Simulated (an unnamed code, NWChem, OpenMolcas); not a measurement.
Worked example: NaCl + C3H8S → NaSH + C3H7Cl

Species: NaCl, singlet; C3H8S (1-propanethiol) `CCCS`, singlet; NaSH `[Na][SH]`, singlet; C3H7Cl (1-chloropropane) `CCCCl`, singlet. The partners trade Cl for SH: Na–Cl and C–SH bonds give way to Na–SH and C–Cl.

Shapes, held fixed at every level: PBE0-D4/def2-TZVP. Flexible molecules stand in one conformer, not always the lowest. Programs: unnamed code, NWChem 7.3.0, OpenMolcas 26.06. A level may come from different programs for different species; with the same settings they agree closely. Electronic energies: no zero-point or thermal term.

At CCSD(T)/def2-TZVPP; 1 Eh = 2625.50 kJ/mol:

```
species  energy (Eh)
   NaCl  -621.834366
  C3H8S  -516.647279
   NaSH  -560.405053
 C3H7Cl  -578.044631
```

Problem. Work out ΔE of the reaction at this level.

Solution. 
1. Products less reactants: (-560.405053) + (-578.044631) − [(-621.834366) + (-516.647279)] = 0.031961 Eh = +83.9 kJ/mol.

Other levels give +80.0 (B3LYP/6-31G* (spherical functions)) to +95.3 kJ/mol (HF/def2-SVP). No measured value is set beside it here. Outer-core shells of Na are correlated in most correlated rows, in sets that cover them unevenly.
